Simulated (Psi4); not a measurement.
# BH2SCl (SMILES SBCl): HF/aug-cc-pVTZ (density fitting, C-PCM acetone)

What is the energy difference between two shapes of BH2SCl at HF/aug-cc-pVTZ (density fitting, C-PCM acetone)? 

The calculation is run with Psi4 1.11.

2 further runs of the same task are left out: 1 that didn't finish, 1 set aside as unsound or not needed.

### 1 The molecule

BH2SCl: 5 atoms, total charge 0, spin state singlet. As SMILES, `SBCl`. Geometry: relaxed at PBE0-D4/def2-TZVP. This is one conformer, not always the lowest.

Bond lengths: S1–B2 1.779 Å, B2–Cl3 1.745 Å, S1–H4 1.343 Å, B2–H5 1.189 Å. Angles: S1–B2–Cl3 118.6°, S1–B2–H5 122.1°, Cl3–B2–H5 119.3°, B2–S1–H4 96.0°.

### 2 Energy and one-electron properties at HF/aug-cc-pVTZ (density fitting, C-PCM acetone)

File bclh2s.in:

```
memory 1.6 GB

molecule {
  S     -1.294500    -0.008800    -0.323500
  B      0.402900    -0.217800     0.164700
  Cl     0.888700    -1.738900     0.868900
  H     -1.157600     1.248200    -0.777100
  H      1.210400     0.643400     0.025700
  units angstrom
  symmetry c1
}

set basis aug-cc-pVTZ
set scf_type disk_df
set pcm true

pcm = {
  Units = Angstrom
  Medium {
    SolverType = CPCM
    Solvent = Acetone
  }
  Cavity {
    Type = GePol
    RadiiSet = UFF
    Scaling = False
    Area = 0.5
    Mode = Implicit
  }
}

result, w = energy("scf", return_wfn=True)
oeprop(w, "NO_OCCUPATIONS", "WIBERG_LOWDIN_INDICES", "MULTIPOLE(3)", title="SCF")
```

Run with:

```console
$ psi4 -i bclh2s.in -o bclh2s.out -n 1
```

bclh2s.out:

```text
[...]
  Running in c1 symmetry.
[...]
  Nuclear repulsion =  115.979431471867400
[...]
  Multiplicity = 1
[...]
  Nalpha       = 20
  Nbeta        = 20
[...]
    Number of basis functions: 192
[...]
   @DF-RHF iter   1:  -882.95949841345782   -4.07833e-01   1.15528e-03 DIIS/ADIIS
[...]
   @DF-RHF iter   8:  -882.99561760695929   -9.48720e-08   2.95730e-07 DIIS
[...]
    Orbital Energies [Eh]
    ---------------------
    Doubly Occupied:
       1A   -104.839926     2A    -91.965889     3A    -10.566757
       4A     -8.970059     5A     -8.033382     6A     -8.032272
       7A     -8.031962     8A     -7.680313     9A     -6.651227
      10A     -6.650369    11A     -6.649892    12A     -1.122099
      13A     -0.992254    14A     -0.682348    15A     -0.600856
      16A     -0.536620    17A     -0.497588    18A     -0.491306
      19A     -0.437914    20A     -0.400136
[...]
  @DF-RHF Final Energy:  -882.99561760695929
   => Energetics <=
    Nuclear Repulsion Energy =            115.9794314718674002
    One-Electron Energy =               -1450.1247945425463968
    Two-Electron Energy =                 451.1539975007804628
    PCM Polarization Energy =              -0.0042520370608725
    Total Energy =                       -882.9956176069593994
[...]
 Multipole Moments:
 ------------------------------------------------------------------------------------
     Multipole            Electronic (a.u.)      Nuclear  (a.u.)        Total (a.u.)
 ------------------------------------------------------------------------------------
 L = 1.  Multiply by 2.5417464519 to convert [e a0] to [Debye]
 Dipole X            :          1.1878000           -1.1800879            0.0077121
 Dipole Y            :         -2.7395941            3.5974647            0.8578707
 Dipole Z            :          1.3441661           -1.6739440           -0.3297779
 Magnitude           :                                                    0.9191055
 L = 2.  Multiply by 1.3450342976 to convert [e a0^2] to [Debye ang]
 Quadrupole XX       :       -181.2307425          155.5264730          -25.7042695
 Quadrupole XY       :        106.0088068         -106.3419498           -0.3331430
[...]
```

Wall time 18 s (1 thread of Intel Xeon Platinum 8259CL at 2.50GHz (Skylake/Cascade Lake), shared host); peak memory 0.44 GiB.

### 3 The distorted shape, same level

File bclh2s.inp:

```
memory 1600 MB

molecule {
  0 1
  S     -1.285060    -0.027756    -0.305729
  B      0.386595    -0.227896     0.168162
  Cl     0.910459    -1.739294     0.854135
  H     -1.186589     1.252868    -0.758135
  H      1.181322     0.647394     0.026644
  symmetry c1
}

set scf_type disk_df
set pcm true

pcm = {
  Units = Angstrom
  Medium {
    SolverType = CPCM
    Solvent = Acetone
  }
  Cavity {
    Type = GePol
    RadiiSet = UFF
    Scaling = False
    Area = 0.5
    Mode = Implicit
  }
}

energy_value, wavefunction = energy("scf/aug-cc-pVTZ", return_wfn=True)
oeprop(wavefunction, "NO_OCCUPATIONS", "WIBERG_LOWDIN_INDICES", "MULTIPOLE(3)")
print_variables()
```

Run with:

```console
$ psi4 bclh2s.inp bclh2s.out -n 1
```

bclh2s.out:

```text
[...]
  Running in c1 symmetry.
[...]
  Nuclear repulsion =  116.623918416367374
[...]
  Multiplicity = 1
[...]
  Nalpha       = 20
  Nbeta        = 20
[...]
    Number of basis functions: 192
[...]
   @DF-RHF iter   1:  -882.95755414227006   -3.79597e-01   1.16212e-03 ADIIS/DIIS
[...]
   @DF-RHF iter   7:  -882.99430594989292   -5.14832e-07   7.78669e-07 DIIS
[...]
    Orbital Energies [Eh]
    ---------------------
    Doubly Occupied:
       1A   -104.839384     2A    -91.966639     3A    -10.566330
       4A     -8.971131     5A     -8.032969     6A     -8.031839
       7A     -8.031533     8A     -7.675598     9A     -6.652258
      10A     -6.651469    11A     -6.650982    12A     -1.122742
      13A     -0.994607    14A     -0.681718    15A     -0.601404
      16A     -0.538863    17A     -0.498434    18A     -0.489112
      19A     -0.437103    20A     -0.402005
[...]
  @DF-RHF Final Energy:  -882.99430594989292
   => Energetics <=
    Nuclear Repulsion Energy =            116.6239184163673741
    One-Electron Energy =               -1451.4067523339940635
    Two-Electron Energy =                 451.7927628080817044
    PCM Polarization Energy =              -0.0042348403478065
    Total Energy =                       -882.9943059498928051
[...]
 Multipole Moments:
 ------------------------------------------------------------------------------------
     Multipole            Electronic (a.u.)      Nuclear  (a.u.)        Total (a.u.)
 ------------------------------------------------------------------------------------
 L = 1.  Multiply by 2.5417464519 to convert [e a0] to [Debye]
 Dipole X            :          1.1795367           -1.2389769           -0.0594402
 Dipole Y            :         -2.7465118            3.6153648            0.8688530
 Dipole Z            :          1.3088764           -1.6446405           -0.3357641
 Magnitude           :                                                    0.9333682
 L = 2.  Multiply by 1.3450342976 to convert [e a0^2] to [Debye ang]
 Quadrupole XX       :       -182.1667069          156.5075976          -25.6591092
 Quadrupole XY       :        106.0541940         -106.5999277           -0.5457337
[...]
```

Run time: 17 s. Hardware: 1 thread of Intel Xeon Platinum 8259CL at 2.50GHz (Skylake/Cascade Lake), shared host; peak memory 0.44 GiB.

### 4 Results

Level: HF/aug-cc-pVTZ (density fitting, C-PCM acetone).

| quantity | value |
| --- | --- |
| first shape: total energy | -882.99562 Eh |
| first shape: dipole moment | 2.34 D |
| first shape: HOMO energy | -10.89 eV |
| first shape: LUMO energy | 0.97 eV |
| first shape: HOMO–LUMO gap | 11.86 eV |
| first shape: solvent term in the energy | -11.2 kJ/mol |
| distorted shape: total energy | -882.99431 Eh |
| distorted shape: dipole moment | 2.37 D |
| distorted shape: HOMO energy | -10.94 eV |
| distorted shape: LUMO energy | 0.97 eV |
| distorted shape: HOMO–LUMO gap | 11.91 eV |
| distorted shape: solvent term in the energy | -11.1 kJ/mol |
| energy change with the atoms displaced | 0.036 eV |

**Reading.** With the atoms displaced the energy rises by 0.04 eV (3.4 kJ/mol). The first shape isn't relaxed at this level, so the change isn't measured from a minimum.
